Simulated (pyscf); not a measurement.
**Insertion: `[NH]=[Si]` [singlet] + `[NH3]` -> `[NH]=[SiH][NH2]`**

Gas phase, singlet surface, charge 0. Bonds broken: N4–H5. Bonds formed: Si2–N4, Si2–H5. Single points on ωB97X-D3(BJ)/def2-SVP structures (PySCF, gas phase). Correlated levels are frozen-core, on RHF or UHF. ΔMP2 is the change of the MP2 total energy from the triple- to the quadruple-zeta basis.

Transition state (Å):

```xyz
7

N      0.6036     1.4242     0.5500
Si     0.3764    -0.0055    -0.0885
H      0.1451     1.9941     1.2502
N     -1.2416    -0.9632    -0.0282
H     -0.3893    -0.8882    -1.2045
H     -1.1225    -1.9638     0.1514
H     -2.2058    -0.6736     0.1800
```

One imaginary mode, 1632i cm⁻¹; descent along it reached the two sides named, in the forms told below.

```json
[
 {"bond": "N4–H5", "change": "breaks", "reactant side (Å)": "1.020", "saddle": "1.455", "product side": "2.562"},
 {"bond": "Si2–N4", "change": "forms", "reactant side (Å)": "2.558", "saddle": "1.881", "product side": "1.703"},
 {"bond": "Si2–H5", "change": "forms", "reactant side (Å)": "3.2", "saddle": "1.616", "product side": "1.477"}
]
```

Electronic energies relative to the separated reactants (kcal/mol):

```tsv
level	barrier	reaction energy	reverse barrier
ωB97X-D3(BJ)/def2-TZVP	49.5	-24.8	74.3
PBE/def2-TZVP	40.8	-19.8	60.6
r²SCAN/def2-TZVP	42.5	-24.6	67.1
B3LYP-D3(BJ)/def2-TZVP	48.3	-20.7	69.0
PBE0-D3(BJ)/def2-TZVP	45.0	-23.4	68.3
M06-2X/def2-TZVP	51.3	-20.7	72.0
ωB97M-D3(BJ)/def2-TZVP	52.2	-19.0	71.2
HF/def2-TZVP	71.0	-20.2	91.3
MP2/def2-QZVPP	50.6	-20.8	71.4
CCSD/def2-TZVPP	56.8	-17.8	74.6
CCSD(T)/def2-TZVPP	53.3	-17.2	70.5
CCSD(T)/def2-TZVPP + ΔMP2(QZVPP)	52.4	-18.4	70.8
```

With CCSD(T)/def2-TZVPP + ΔMP2(QZVPP) energies and thermal terms (ideal gas, 1 atm, RRHO with modes under 100 cm⁻¹ raised to 100, one conformer, R ln 2 for rigid chiral ones), in kcal/mol:

```tsv
T (K)	ΔH‡	ΔG‡	ΔH	ΔG
298	49.1	57.6	-19.6	-10.4
600	49.5	66.2	-18.9	-1.4
900	50.2	74.4	-17.8	+7.2
1200	50.8	82.4	-16.7	+15.3
```

On the reactant side the descent ends in a complex (not fully relaxed), 5.2 kcal/mol under the separated species and 54.8 kcal/mol under the saddle at ωB97X-D3(BJ)/def2-TZVP. The same reactants have a lower exit, to H₂N–Si:–NH₂ [singlet] (barrier +6.6 kcal/mol at ωB97M-D3(BJ), against +52.2 kcal/mol here). HN=SiH–NH₂ lies 20.7 kcal/mol over its isomer H₂N–Si:–NH₂ [singlet], and others may lie lower still (electronic energy, ωB97M-D3(BJ)). One saddle was located; it need not be the lowest between these sides. The CCSD(T) − MP2 part came from the unnamed code, without density fitting, on the same reference.
